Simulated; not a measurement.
Molecular dynamics of BClFH3

Input file:

```yaml
crystal:
  periodic: [false, false, false]
  atoms:
    - { symbol: B, position_ang: [-0.288156, 0.051787, -0.467485] }
    - { symbol: F, position_ang: [0.961798, 0.829465, 0.057158] }
    - { symbol: H, position_ang: [0.018924, -0.664799, -1.38703] }
    - { symbol: H, position_ang: [-1.264724, 0.758064, -0.439093] }
    - { symbol: H, position_ang: [0.805868, 0.066626, 0.99003] }
    - { symbol: Cl, position_ang: [-0.233808, -1.041144, 1.246521] }
magnetization:
  spin_polarized: true
basis:
  gaussian: { orbitals: def2-SVPD }
hamiltonian:
  xc: pbe
  dispersion: d4
md:
  timestep: 0.5
  n_steps: 200
  ensemble: nve
  temperature: 300.0
  initial_velocities: maxwell_boltzmann
  seed: 7129
```

Launched with:

```bash
$ dft run input.yaml --threads 2 --pin off --max-ram 3072MiB --backend cpu --events-out ev --progress --plain --runs-dir out
```

It starts at the highest image of a converged band, a first-order saddle point between two minima.

Output, in part (step lines, the closing report, with atoms numbered from 0):

```
md step     0: t =     0.00 fs  T =   300.0 K  F+E_penalty+E_count = -15949.79377677 eV  E_kin = 0.155112 eV  conserved = -15949.63866477 eV  (27 SCF iters)
md step     1: t =     0.50 fs  T =   293.1 K  F+E_penalty+E_count = -15949.79012211 eV  E_kin = 0.151530 eV  conserved = -15949.63859172 eV  (30 SCF iters)
md step     2: t =     1.00 fs  T =   274.3 K  F+E_penalty+E_count = -15949.78024955 eV  E_kin = 0.141801 eV  conserved = -15949.63844904 eV  (30 SCF iters)
md step     3: t =     1.50 fs  T =   247.7 K  F+E_penalty+E_count = -15949.76632670 eV  E_kin = 0.128053 eV  conserved = -15949.63827347 eV  (29 SCF iters)
md step     4: t =     2.00 fs  T =   218.5 K  F+E_penalty+E_count = -15949.75107916 eV  E_kin = 0.112979 eV  conserved = -15949.63809984 eV  (30 SCF iters)
md step     5: t =     2.50 fs  T =   192.0 K  F+E_penalty+E_count = -15949.73724094 eV  E_kin = 0.099286 eV  conserved = -15949.63795516 eV  (30 SCF iters)
md step     6: t =     3.00 fs  T =   172.6 K  F+E_penalty+E_count = -15949.72711109 eV  E_kin = 0.089253 eV  conserved = -15949.63785818 eV  (30 SCF iters)
md step     7: t =     3.50 fs  T =   163.3 K  F+E_penalty+E_count = -15949.72223996 eV  E_kin = 0.084420 eV  conserved = -15949.63781970 eV  (30 SCF iters)
[... lines left out ...]
Total energy: -15949.91911336 eV, -586.1487161724 hartree
Atom 0 at    -0.786263    -0.481652    -0.310460 Å, force     0.625602    -0.789958     1.748749 eV/Å
Atom 1 at     1.647742     1.565898    -0.138611 Å, force    -0.038681    -0.072547     0.073466 eV/Å
Atom 2 at    -0.228648    -0.980048    -1.212779 Å, force     0.268542    -0.336365    -0.732282 eV/Å
Atom 3 at    -1.460882     0.478000    -0.312882 Å, force    -0.542292     0.582663     0.020714 eV/Å
Atom 4 at     1.909987     1.316158     0.723390 Å, force    -0.024322     0.007613    -0.059745 eV/Å
Atom 5 at    -0.468306    -1.291751     1.302593 Å, force    -0.288849     0.608593    -1.050902 eV/Å
Dipole moment:     0.072187     0.011221     0.140013 e Å
```

The steps, from the saved trajectory:

```json
{"time (fs)": "0.0", "T (K)": "300", "potential energy less start (eV)": "0.000", "conserved less start (meV/atom)": "0.00"}
{"time (fs)": "3.0", "T (K)": "173", "potential energy less start (eV)": "0.067", "conserved less start (meV/atom)": "0.13"}
{"time (fs)": "6.0", "T (K)": "245", "potential energy less start (eV)": "0.029", "conserved less start (meV/atom)": "0.04"}
{"time (fs)": "9.0", "T (K)": "208", "potential energy less start (eV)": "0.048", "conserved less start (meV/atom)": "0.12"}
{"time (fs)": "12.0", "T (K)": "332", "potential energy less start (eV)": "-0.016", "conserved less start (meV/atom)": "0.03"}
{"time (fs)": "15.0", "T (K)": "362", "potential energy less start (eV)": "-0.032", "conserved less start (meV/atom)": "0.09"}
{"time (fs)": "18.0", "T (K)": "417", "potential energy less start (eV)": "-0.060", "conserved less start (meV/atom)": "0.09"}
{"time (fs)": "21.0", "T (K)": "513", "potential energy less start (eV)": "-0.110", "conserved less start (meV/atom)": "0.02"}
{"time (fs)": "24.0", "T (K)": "467", "potential energy less start (eV)": "-0.086", "conserved less start (meV/atom)": "0.11"}
{"time (fs)": "27.0", "T (K)": "537", "potential energy less start (eV)": "-0.123", "conserved less start (meV/atom)": "0.04"}
{"time (fs)": "30.0", "T (K)": "467", "potential energy less start (eV)": "-0.085", "conserved less start (meV/atom)": "0.13"}
{"time (fs)": "33.0", "T (K)": "598", "potential energy less start (eV)": "-0.154", "conserved less start (meV/atom)": "0.01"}
{"time (fs)": "36.0", "T (K)": "540", "potential energy less start (eV)": "-0.123", "conserved less start (meV/atom)": "0.15"}
{"time (fs)": "39.0", "T (K)": "696", "potential energy less start (eV)": "-0.204", "conserved less start (meV/atom)": "0.01"}
{"time (fs)": "42.0", "T (K)": "655", "potential energy less start (eV)": "-0.183", "conserved less start (meV/atom)": "0.12"}
{"time (fs)": "45.0", "T (K)": "759", "potential energy less start (eV)": "-0.237", "conserved less start (meV/atom)": "0.04"}
{"time (fs)": "48.0", "T (K)": "718", "potential energy less start (eV)": "-0.215", "conserved less start (meV/atom)": "0.09"}
{"time (fs)": "51.0", "T (K)": "706", "potential energy less start (eV)": "-0.209", "conserved less start (meV/atom)": "0.05"}
{"time (fs)": "54.0", "T (K)": "639", "potential energy less start (eV)": "-0.175", "conserved less start (meV/atom)": "0.09"}
{"time (fs)": "57.0", "T (K)": "602", "potential energy less start (eV)": "-0.156", "conserved less start (meV/atom)": "0.11"}
{"time (fs)": "60.0", "T (K)": "673", "potential energy less start (eV)": "-0.193", "conserved less start (meV/atom)": "0.03"}
{"time (fs)": "63.0", "T (K)": "636", "potential energy less start (eV)": "-0.173", "conserved less start (meV/atom)": "0.11"}
{"time (fs)": "66.0", "T (K)": "701", "potential energy less start (eV)": "-0.207", "conserved less start (meV/atom)": "0.03"}
{"time (fs)": "69.0", "T (K)": "598", "potential energy less start (eV)": "-0.153", "conserved less start (meV/atom)": "0.13"}
{"time (fs)": "72.0", "T (K)": "679", "potential energy less start (eV)": "-0.196", "conserved less start (meV/atom)": "0.02"}
{"time (fs)": "75.0", "T (K)": "574", "potential energy less start (eV)": "-0.141", "conserved less start (meV/atom)": "0.13"}
{"time (fs)": "78.0", "T (K)": "640", "potential energy less start (eV)": "-0.176", "conserved less start (meV/atom)": "0.01"}
{"time (fs)": "81.0", "T (K)": "538", "potential energy less start (eV)": "-0.122", "conserved less start (meV/atom)": "0.12"}
{"time (fs)": "84.0", "T (K)": "614", "potential energy less start (eV)": "-0.162", "conserved less start (meV/atom)": "0.06"}
{"time (fs)": "87.0", "T (K)": "624", "potential energy less start (eV)": "-0.167", "conserved less start (meV/atom)": "0.07"}
{"time (fs)": "90.0", "T (K)": "624", "potential energy less start (eV)": "-0.167", "conserved less start (meV/atom)": "0.06"}
{"time (fs)": "93.0", "T (K)": "582", "potential energy less start (eV)": "-0.145", "conserved less start (meV/atom)": "0.07"}
{"time (fs)": "96.0", "T (K)": "513", "potential energy less start (eV)": "-0.109", "conserved less start (meV/atom)": "0.11"}
{"time (fs)": "99.0", "T (K)": "579", "potential energy less start (eV)": "-0.144", "conserved less start (meV/atom)": "0.02"}
```

The run went to its last step. The conserved energy stayed within 0.16 meV per atom of its start (net change 0.074 meV per atom), so the integration is sound. The system heated up, since it started high on the potential surface and ran downhill. A run of 0.1 ps of so small a system gives no equilibrium averages. The orbitals stay closed-shell, which can raise the energy where a bond breaks towards radicals; this wasn't checked here.

The step under study would form B1–Cl6, F2–H5 and break B1–F2, H5–Cl6. These pairs go: B1–Cl6 2.03 → 1.83 Å, F2–H5 1.22 → 0.93 Å, B1–F2 1.56 → 3.19 Å, H5–Cl6 1.54 → 3.58 Å. In the last frame they stand as after the step (other bonds may differ from the relaxed reactants and products). It ends as BClH2 + FH. Pairs count as bonded within 1.25 times the sum of covalent radii (0.12 Å more for H–H).

Last frame:

```xyz
6
Properties=species:S:1:pos:R:3
B -0.786 -0.482 -0.310
F 1.648 1.566 -0.139
H -0.229 -0.980 -1.213
H -1.461 0.478 -0.313
H 1.910 1.316 0.723
Cl -0.468 -1.292 1.303
```

Time of the run: 4.5 min on 2 threads of Arm Neoverse V2, on a shared host, peak memory 0.17 GiB.
